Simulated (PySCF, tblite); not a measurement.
# H₃OF₂−, an ion with solvent molecules as drawn: NMR shifts, interaction energy, infrared bands, spin-spin couplings and core binding energies, part 2 of 4

tblite 0.8.0 and PySCF 2.14.0. Atoms count from 0, parts from 1.

## Step 5: Interaction energy: wB97M-D3(BJ)/def2-TZVPD

What the job is given:

```
{"job": {"kind": "inter", "xc": "wB97M-D3(BJ)", "basis": "def2-TZVPD", "pairs": true}, "charge": -1, "multiplicity": 1, "parts": [{"atoms": "0-1", "charge": -1, "multiplicity": 1}, {"atoms": "2-3", "charge": 0, "multiplicity": 1}, {"atoms": "4-5", "charge": 0, "multiplicity": 1}]}
O      0.755220     0.197281     0.171477
H      0.013574     0.294735    -0.456658
F      1.250233     2.273254    -1.750553
H      1.326425     0.892952    -0.185692
F     -0.731484     1.151474    -1.917416
H      0.266754     1.753456    -1.873904
```

Level: wB97M-D3(BJ)/def2-TZVPD interaction energy, counterpoise and uncorrected, gas phase.

Standard output:

```text
part 1, own basis, geometry of the cluster
coarse grid: 7656 points
cycle   1  E = -75.6329925951  dE = -8.367e-02  |g| = 9.817e-01  |ddm| = 7.489e-01
cycle   2  E = -74.8713170875  dE =  7.617e-01  |g| = 2.079e+00  |ddm| = 1.803e+00
cycle   3  E = -75.8462007114  dE = -9.749e-01  |g| = 7.875e-02  |ddm| = 1.406e+00
cycle   4  E = -75.8479710434  dE = -1.770e-03  |g| = 2.286e-02  |ddm| = 7.975e-02
cycle   5  E = -75.8480473182  dE = -7.627e-05  |g| = 8.086e-03  |ddm| = 2.980e-02
cycle   6  E = -75.8480595407  dE = -1.222e-05  |g| = 1.296e-03  |ddm| = 1.148e-02
cycle   7  E = -75.8480599678  dE = -4.271e-07  |g| = 1.603e-04  |ddm| = 2.623e-03
final grid: 16584 points
cycle   8  E = -75.8480505468  dE = -1.107e-08  |g| = 1.969e-04  |ddm| = 4.757e-04
cycle   9  E = -75.8480505409  dE =  5.828e-09  |g| = 2.948e-04  |ddm| = 2.656e-04
cycle  10  E = -75.8480505558  dE = -1.488e-08  |g| = 1.467e-05  |ddm| = 1.221e-04
cycle  11  E = -75.8480505561  dE = -3.330e-10  |g| = 2.329e-06  |ddm| = 9.490e-05
converged SCF energy = -75.8480505561

part 2, own basis, geometry of the cluster
coarse grid: 7776 points
cycle   1  E = -100.0766159650  dE = -8.000e-02  |g| = 8.010e-01  |ddm| = 5.387e-01
cycle   2  E = -98.9410022895  dE =  1.136e+00  |g| = 2.392e+00  |ddm| = 1.379e+00
cycle   3  E = -100.2715808632  dE = -1.331e+00  |g| = 1.281e-01  |ddm| = 1.015e+00
cycle   4  E = -100.2702010596  dE =  1.380e-03  |g| = 1.992e-01  |ddm| = 1.415e-01
cycle   5  E = -100.2756089048  dE = -5.408e-03  |g| = 1.071e-01  |ddm| = 3.879e-02
cycle   6  E = -100.2777070770  dE = -2.098e-03  |g| = 6.435e-03  |ddm| = 4.078e-02
cycle   7  E = -100.2777137314  dE = -6.654e-06  |g| = 4.180e-04  |ddm| = 2.600e-03
final grid: 16976 points
cycle   8  E = -100.2776919522  dE = -1.242e-07  |g| = 1.604e-04  |ddm| = 6.665e-04
cycle   9  E = -100.2776919564  dE = -4.187e-09  |g| = 1.412e-04  |ddm| = 1.492e-04
cycle  10  E = -100.2776919586  dE = -2.173e-09  |g| = 8.999e-05  |ddm| = 8.642e-05
cycle  11  E = -100.2776919602  dE = -1.616e-09  |g| = 1.052e-05  |ddm| = 3.946e-05
cycle  12  E = -100.2776919603  dE = -1.243e-10  |g| = 3.584e-06  |ddm| = 1.933e-05
converged SCF energy = -100.2776919603

part 3, own basis, geometry of the cluster
coarse grid: 7776 points
cycle   1  E = -100.4112851339  dE = -2.134e-01  |g| = 5.240e-01  |ddm| = 5.696e-01
cycle   2  E = -100.3928388626  dE =  1.845e-02  |g| = 7.239e-01  |ddm| = 4.818e-01
cycle   3  E = -100.4671764637  dE = -7.434e-02  |g| = 3.249e-02  |ddm| = 2.352e-01
cycle   4  E = -100.4673353924  dE = -1.589e-04  |g| = 1.005e-02  |ddm| = 1.289e-02
cycle   5  E = -100.4673568204  dE = -2.143e-05  |g| = 1.170e-03  |ddm| = 6.273e-03
cycle   6  E = -100.4673577216  dE = -9.012e-07  |g| = 2.141e-04  |ddm| = 2.074e-03
final grid: 16976 points
cycle   7  E = -100.4673448585  dE = -3.082e-08  |g| = 2.180e-04  |ddm| = 3.236e-04
cycle   8  E = -100.4673448587  dE = -1.204e-10  |g| = 2.576e-04  |ddm| = 1.543e-04
cycle   9  E = -100.4673448678  dE = -9.128e-09  |g| = 1.663e-05  |ddm| = 8.852e-05
cycle  10  E = -100.4673448680  dE = -2.307e-10  |g| = 1.163e-06  |ddm| = 2.818e-05
converged SCF energy = -100.4673448680

part 1, own basis, relaxed alone
coarse grid: 7656 points
cycle   1  E = -75.6338038679  dE = -7.466e-02  |g| = 9.817e-01  |ddm| = 7.527e-01
cycle   2  E = -74.8833201242  dE =  7.505e-01  |g| = 2.070e+00  |ddm| = 1.808e+00
cycle   3  E = -75.8463152707  dE = -9.630e-01  |g| = 7.897e-02  |ddm| = 1.410e+00
cycle   4  E = -75.8480981995  dE = -1.783e-03  |g| = 2.287e-02  |ddm| = 7.881e-02
cycle   5  E = -75.8481752873  dE = -7.709e-05  |g| = 8.109e-03  |ddm| = 2.977e-02
cycle   6  E = -75.8481876998  dE = -1.241e-05  |g| = 1.315e-03  |ddm| = 1.159e-02
cycle   7  E = -75.8481881667  dE = -4.669e-07  |g| = 1.659e-04  |ddm| = 2.758e-03
final grid: 16584 points
cycle   8  E = -75.8481815867  dE = -1.497e-08  |g| = 1.887e-04  |ddm| = 5.052e-04
cycle   9  E = -75.8481815826  dE =  4.140e-09  |g| = 2.796e-04  |ddm| = 2.726e-04
cycle  10  E = -75.8481815960  dE = -1.339e-08  |g| = 1.681e-05  |ddm| = 1.168e-04
cycle  11  E = -75.8481815964  dE = -4.401e-10  |g| = 2.232e-06  |ddm| = 1.077e-04
converged SCF energy = -75.8481815964

part 2, own basis, relaxed alone
coarse grid: 7776 points
cycle   1  E = -100.4687855754  dE = -9.468e-02  |g| = 4.644e-01  |ddm| = 6.194e-01
cycle   2  E = -100.4724378638  dE = -3.652e-03  |g| = 5.042e-01  |ddm| = 3.810e-01
cycle   3  E = -100.5053154499  dE = -3.288e-02  |g| = 2.575e-02  |ddm| = 1.679e-01
cycle   4  E = -100.5053914891  dE = -7.604e-05  |g| = 5.015e-03  |ddm| = 1.077e-02
cycle   5  E = -100.5053961425  dE = -4.653e-06  |g| = 4.342e-04  |ddm| = 3.768e-03
final grid: 16976 points
cycle   6  E = -100.5053983550  dE = -6.426e-08  |g| = 1.068e-04  |ddm| = 8.236e-04
cycle   7  E = -100.5053983585  dE = -3.464e-09  |g| = 8.188e-05  |ddm| = 2.187e-04
cycle   8  E = -100.5053983593  dE = -8.775e-10  |g| = 2.057e-05  |ddm| = 3.755e-05
converged SCF energy = -100.5053983593

part 3, own basis, relaxed alone: E = -100.5053983593 (as before)

cluster
final grid: 50536 points
cycle   1  E = -276.9558402269  dE = -4.437e-01  |g| = 2.717e-01  |ddm| = 1.087e+00
cycle   2  E = -276.9850367989  dE = -2.920e-02  |g| = 1.466e-01  |ddm| = 3.992e-01
cycle   3  E = -276.9890018980  dE = -3.965e-03  |g| = 7.542e-02  |ddm| = 1.197e-01
cycle   4  E = -276.9903429269  dE = -1.341e-03  |g| = 1.866e-02  |ddm| = 7.723e-02
cycle   5  E = -276.9904513235  dE = -1.084e-04  |g| = 5.803e-03  |ddm| = 2.747e-02
cycle   6  E = -276.9904588015  dE = -7.478e-06  |g| = 3.050e-03  |ddm| = 6.484e-03
cycle   7  E = -276.9904610066  dE = -2.205e-06  |g| = 4.026e-04  |ddm| = 5.369e-03
cycle   8  E = -276.9904610677  dE = -6.114e-08  |g| = 2.546e-04  |ddm| = 1.513e-03
cycle   9  E = -276.9904610829  dE = -1.515e-08  |g| = 4.936e-05  |ddm| = 5.830e-04
cycle  10  E = -276.9904610840  dE = -1.090e-09  |g| = 9.366e-06  |ddm| = 2.501e-04
cycle  11  E = -276.9904610840  dE = -7.134e-11  |g| = 1.763e-06  |ddm| = 7.397e-05
converged SCF energy = -276.9904610840

part 1 in the basis of the cluster
final grid: 50536 points
cycle   1  E = -75.8482783791  dE = -2.239e-04  |g| = 3.909e-03  |ddm| = 2.049e-01
cycle   2  E = -75.8482960642  dE = -1.769e-05  |g| = 2.248e-03  |ddm| = 6.171e-02
cycle   3  E = -75.8482981160  dE = -2.052e-06  |g| = 2.039e-03  |ddm| = 1.874e-02
cycle   4  E = -75.8482994689  dE = -1.353e-06  |g| = 1.366e-04  |ddm| = 1.418e-02
cycle   5  E = -75.8482995206  dE = -5.172e-08  |g| = 3.583e-05  |ddm| = 3.670e-03
cycle   6  E = -75.8482995239  dE = -3.250e-09  |g| = 1.147e-05  |ddm| = 6.496e-04
cycle   7  E = -75.8482995242  dE = -3.345e-10  |g| = 4.679e-06  |ddm| = 1.992e-04
converged SCF energy = -75.8482995242

part 2 in the basis of the cluster
final grid: 50536 points
cycle   1  E = -100.2778538853  dE = -1.784e-04  |g| = 2.802e-03  |ddm| = 1.167e-01
cycle   2  E = -100.2778575115  dE = -3.626e-06  |g| = 6.642e-04  |ddm| = 1.817e-02
cycle   3  E = -100.2778574586  dE =  5.293e-08  |g| = 1.140e-03  |ddm| = 3.986e-03
cycle   4  E = -100.2778576841  dE = -2.255e-07  |g| = 3.894e-05  |ddm| = 4.670e-04
cycle   5  E = -100.2778576847  dE = -5.893e-10  |g| = 5.884e-06  |ddm| = 2.019e-04
converged SCF energy = -100.2778576847

part 3 in the basis of the cluster
final grid: 50536 points
cycle   1  E = -100.4675970316  dE = -2.515e-04  |g| = 2.896e-03  |ddm| = 1.796e-01
cycle   2  E = -100.4675993874  dE = -2.356e-06  |g| = 4.337e-04  |ddm| = 2.468e-02
cycle   3  E = -100.4675994385  dE = -5.107e-08  |g| = 3.701e-04  |ddm| = 4.337e-03
cycle   4  E = -100.4675994574  dE = -1.893e-08  |g| = 4.288e-05  |ddm| = 2.741e-04
cycle   5  E = -100.4675994578  dE = -4.685e-10  |g| = 5.476e-06  |ddm| = 2.326e-04
converged SCF energy = -100.4675994578

parts 1 and 2 in the basis of the cluster
final grid: 50536 points
cycle   1  E = -176.3952474149  dE = -3.071e-01  |g| = 2.258e-01  |ddm| = 9.061e-01
cycle   2  E = -176.4142159009  dE = -1.897e-02  |g| = 1.364e-01  |ddm| = 3.555e-01
cycle   3  E = -176.4175377820  dE = -3.322e-03  |g| = 8.112e-02  |ddm| = 1.095e-01
cycle   4  E = -176.4189748557  dE = -1.437e-03  |g| = 1.583e-02  |ddm| = 7.159e-02
cycle   5  E = -176.4191281853  dE = -1.533e-04  |g| = 6.453e-03  |ddm| = 3.955e-02
cycle   6  E = -176.4191418771  dE = -1.369e-05  |g| = 2.716e-03  |ddm| = 1.074e-02
cycle   7  E = -176.4191464201  dE = -4.543e-06  |g| = 4.461e-04  |ddm| = 1.221e-02
cycle   8  E = -176.4191466182  dE = -1.981e-07  |g| = 1.186e-04  |ddm| = 4.481e-03
cycle   9  E = -176.4191466320  dE = -1.381e-08  |g| = 2.235e-05  |ddm| = 1.465e-03
cycle  10  E = -176.4191466326  dE = -6.596e-10  |g| = 7.948e-06  |ddm| = 2.940e-04
converged SCF energy = -176.4191466326

parts 1 and 3 in the basis of the cluster
final grid: 50536 points
cycle   1  E = -176.3190893951  dE = -7.055e-03  |g| = 5.830e-02  |ddm| = 3.232e-01
cycle   2  E = -176.3198947066  dE = -8.053e-04  |g| = 6.719e-02  |ddm| = 1.021e-01
cycle   3  E = -176.3208106243  dE = -9.159e-04  |g| = 1.609e-02  |ddm| = 6.051e-02
cycle   4  E = -176.3210962795  dE = -2.857e-04  |g| = 9.045e-03  |ddm| = 6.246e-02
cycle   5  E = -176.3212039599  dE = -1.077e-04  |g| = 5.301e-03  |ddm| = 5.011e-02
cycle   6  E = -176.3212359485  dE = -3.199e-05  |g| = 1.181e-03  |ddm| = 3.639e-02
cycle   7  E = -176.3212395631  dE = -3.615e-06  |g| = 3.168e-04  |ddm| = 1.900e-02
cycle   8  E = -176.3212397233  dE = -1.602e-07  |g| = 1.238e-04  |ddm| = 4.870e-03
cycle   9  E = -176.3212397362  dE = -1.291e-08  |g| = 1.853e-05  |ddm| = 1.435e-03
cycle  10  E = -176.3212397366  dE = -3.894e-10  |g| = 5.940e-06  |ddm| = 2.175e-04
converged SCF energy = -176.3212397366

parts 2 and 3 in the basis of the cluster
final grid: 50536 points
cycle   1  E = -200.7646459467  dE = -8.466e-02  |g| = 1.414e-01  |ddm| = 4.653e-01
cycle   2  E = -200.7684570687  dE = -3.811e-03  |g| = 1.559e-01  |ddm| = 1.995e-01
cycle   3  E = -200.7730800385  dE = -4.623e-03  |g| = 6.552e-02  |ddm| = 8.898e-02
cycle   4  E = -200.7749898334  dE = -1.910e-03  |g| = 2.740e-02  |ddm| = 7.020e-02
cycle   5  E = -200.7759316252  dE = -9.418e-04  |g| = 1.974e-02  |ddm| = 5.049e-02
cycle   6  E = -200.7767499973  dE = -8.184e-04  |g| = 1.820e-02  |ddm| = 5.907e-02
cycle   7  E = -200.7772578329  dE = -5.078e-04  |g| = 7.331e-03  |ddm| = 7.532e-02
cycle   8  E = -200.7772659321  dE = -8.099e-06  |g| = 5.702e-03  |ddm| = 1.066e-02
cycle   9  E = -200.7772909963  dE = -2.506e-05  |g| = 1.412e-03  |ddm| = 1.730e-02
cycle  10  E = -200.7772938135  dE = -2.817e-06  |g| = 7.055e-04  |ddm| = 3.871e-03
cycle  11  E = -200.7772960974  dE = -2.284e-06  |g| = 4.385e-04  |ddm| = 3.526e-03
cycle  12  E = -200.7772979174  dE = -1.820e-06  |g| = 2.953e-04  |ddm| = 5.815e-03
cycle  13  E = -200.7772981005  dE = -1.832e-07  |g| = 9.571e-05  |ddm| = 1.910e-03
cycle  14  E = -200.7772981107  dE = -1.016e-08  |g| = 1.741e-05  |ddm| = 3.742e-04
cycle  15  E = -200.7772981108  dE = -1.343e-10  |g| = 4.665e-06  |ddm| = 5.775e-05
converged SCF energy = -200.7772981108

Interaction energy (kcal/mol)
  counterpoise     -250.323
  uncorrected      -250.750
  dispersion part    -1.387
  deformation       166.766
  binding           -83.557

Decomposition of the uncorrected value (kcal/mol)
  electrostatic    -156.072
  Pauli             206.844
  orbital          -300.136
  dispersion         -1.387

Charge of each part in the cluster: -0.621 -0.224 -0.154

Pairs (kcal/mol): 1-2 -184.304, 1-3 -3.884, 2-3 -20.534
  two-body sum -208.723, many-body rest -41.600
```

It took 58 s on 1 thread of Arm Neoverse N1, shared host; peak memory 0.53 GiB.

Contacts at this geometry (a selection, picked against the atoms' radii; other short pairs can be missing):

```tsv
atoms	distance (Å)	kind (by distance and angle)	angle (°)
O0···H3	0.97	bonding distance	–
H1···F4	1.85	hydrogen bond	149
```

The decomposition goes in steps from the parts' own densities: electrostatics between them unchanged, then the rise on making their orbitals orthogonal (called Pauli here; it holds the exchange-correlation between the parts too, so it can be small or negative at long range), then orbital relaxation, then the dispersion term. Charges of the parts share the cluster's density out in proportion to the parts' own densities.

The SCF energies in the log hold no dispersion term; the tabulated energies do.

The parts:

```tsv
part	SMILES	deformation (kcal/mol)	HOMO alone (eV)	charge in the cluster (e)
1	[OH-]	0.08	-1.79	-0.621
2	F	142.8	-14.53	-0.224
3	F	23.87	-14.53	-0.154
```

At this geometry H3 has moved to O0 of another part (0.97 Å), so this energy is mostly that of cutting a chemical bond between strained fragments, not an intermolecular interaction.

(Continued in part 3 of 4.)
